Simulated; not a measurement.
Input file:

```yaml
crystal:
  periodic: [false, false, false]
  atoms:
    - {symbol: N, position_ang: [0.000000, 0.000000, 0.000000]}
    - {symbol: H, position_ang: [0.000000, 0.000000, 1.170000]}
basis:
  gaussian: {orbitals: aug-cc-pVDZ}
correlation: {method: fic_mrcisd_q_relaxed, electrons: outside_noble_gas, active_space: {window: {electrons: 6, orbitals: 3}, states: [{multiplicity: 1, weights: [0.5, 0.5]}], root: 1}}
accuracy: high
```

```sh
$ dft run in.yaml --threads 1 --pin off --events-out ev --progress --plain --max-ram 2393MiB
```

The program prints:

```
544 factors; integrals over basis functions are off by at most 2.7e-9 eV
mean field evaluation 1: about -1492.3884 eV, gradient 7.8e0 eV
mean field evaluation 2: about -1492.3882 eV, gradient 7.8e0 eV
mean field evaluation 4: about -1492.6174 eV, gradient 4.5e-1 eV
mean field evaluation 8: about -1492.6186 eV, gradient 2.9e-8 eV
mean field evaluation 16: about -1492.6186 eV, gradient 1.1e-4 eV
mean field -1492.61856870 eV, -54.8527206666 hartree, gradient 1.4e-8 eV, S^2 0.000000; 2 other end points of the search recorded, 0 dependent functions left out; unrestricted orbitals would lower it
reference -1492.61856870 eV, -54.8527206666 hartree; 4, 4 occupied and 28, 28 virtual orbitals, 544 factors
Error: 2 states are sought, and the space of determinants holds 1 states of this symmetry and spin
```

The run gave no result to rely on (stopped by an error).

Ran on 1 thread of Arm Neoverse V1, shared host: 0.21 s wall, 0.07 GiB peak host memory.
